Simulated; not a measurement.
The input, for the program:

```yaml
crystal:
  periodic: [false, false, false]
  atoms:
    - {symbol: B, position_ang: [0.000000, 0.000000, -0.524525]}
    - {symbol: N, position_ang: [0.000000, 0.000000, -1.923525]}
    - {symbol: N, position_ang: [0.000000, 0.000000, 0.727375]}
    - {symbol: H, position_ang: [0.000000, 0.000000, 1.720675]}
basis:
  gaussian: {orbitals: cc-pVDZ}
magnetization: {spin_polarized: false}
correlation: {method: bccd_t, electrons: all}
scf: {omitted_lower_state_checks: [cluster_reference]}
output: {forces: true}
```

```sh
$ dft run in.yaml --threads 1 --pin off --events-out ev --progress --plain --max-ram 2393MiB
```

The program prints:

```
these checks for a lower state are left out or cut short: cluster_reference
449 factors; integrals over basis functions are off by at most 1.2e-3 eV
mean field evaluation 1: about -3644.9117 eV, gradient 2.9e1 eV
mean field evaluation 2: about -3644.9127 eV, gradient 2.9e1 eV
mean field evaluation 4: about -3647.2237 eV, gradient 5.0e0 eV
mean field evaluation 8: about -3647.3391 eV, gradient 2.0e-1 eV
mean field evaluation 16: about -3647.3398 eV, gradient 2.9e-2 eV
mean field evaluation 32: about -3644.4140 eV, gradient 1.2e1 eV
mean field -3647.33962166 eV, -134.0372588406 hartree, gradient 1.5e-6 eV, S^2 0.000000; 3 other end points of the search recorded, 0 dependent functions left out; unrestricted orbitals would lower it
reference -3647.33962166 eV, -134.0372588406 hartree; 10, 10 occupied and 37, 37 virtual orbitals, 449 factors
second order -9.98827295 eV of doubles, -0.00000000 eV of singles
cycle   1  -10.25268411 eV  change   -2.6e-1 eV  update   1.4e-1
cycle   2  -10.62079821 eV  change   -3.7e-1 eV  update   6.6e-2
cycle   3  -10.83271439 eV  change   -2.1e-1 eV  update   5.3e-2
cycle   4  -10.86236618 eV  change   -3.0e-2 eV  update   2.8e-2
cycle   5  -10.82678168 eV  change    3.6e-2 eV  update   1.5e-2
cycle   6  -10.82900444 eV  change   -2.2e-3 eV  update   7.3e-3
cycle   7  -10.82535762 eV  change    3.6e-3 eV  update   3.3e-3
cycle   8  -10.82433069 eV  change    1.0e-3 eV  update   2.2e-3
cycle   9  -10.82862160 eV  change   -4.3e-3 eV  update   1.5e-3
cycle  10  -10.82859094 eV  change    3.1e-5 eV  update   8.8e-4
cycle  11  -10.83029983 eV  change   -1.7e-3 eV  update   5.3e-4
cycle  12  -10.83099301 eV  change   -6.9e-4 eV  update   2.7e-4
cycle  13  -10.83096582 eV  change    2.7e-5 eV  update   1.7e-4
cycle  14  -10.83126573 eV  change   -3.0e-4 eV  update   6.7e-5
cycle  15  -10.83124608 eV  change    2.0e-5 eV  update   2.9e-5
cycle  16  -10.83125764 eV  change   -1.2e-5 eV  update   1.5e-5
cycle  17  -10.83125062 eV  change    7.0e-6 eV  update   9.2e-6
cycle  18  -10.83124915 eV  change    1.5e-6 eV  update   3.4e-6
perturbative correction -0.61305914 eV, -0.0225295077 hartree
WARN: the results are in doubt because among natural orbitals full CI differs from the method by -0.089 eV
the calculation of the forces begins
Total energy: -3658.78392995 eV, -134.4578294128 hartree
Atom 0 at     0.000000     0.000000    -0.524525 Å, force    -0.000000     0.000000    -3.553809 eV/Å
Atom 1 at     0.000000     0.000000    -1.923525 Å, force     0.000000     0.000000     0.699611 eV/Å
Atom 2 at     0.000000     0.000000     0.727375 Å, force    -0.000000     0.000000     2.348188 eV/Å
Atom 3 at     0.000000     0.000000     1.720675 Å, force    -0.000000    -0.000000     0.506010 eV/Å
Dipole moment:    -0.000000     0.000000     0.619762 e Å
In doubt: among natural orbitals full CI differs from the method by -0.089 eV
Checks for a lower state left out: cluster_reference
```

Forces (eV/Å):
```
B    0.000  0.000 -3.554
N    0.000  0.000  0.700
N    0.000  0.000  2.348
H    0.000  0.000  0.506
```

The singles that turn the determinant into the Brueckner one have T1 = 0.037.

Ran on 1 thread of Arm Neoverse V2, shared host: 3.9 s wall, 0.16 GiB peak host memory.
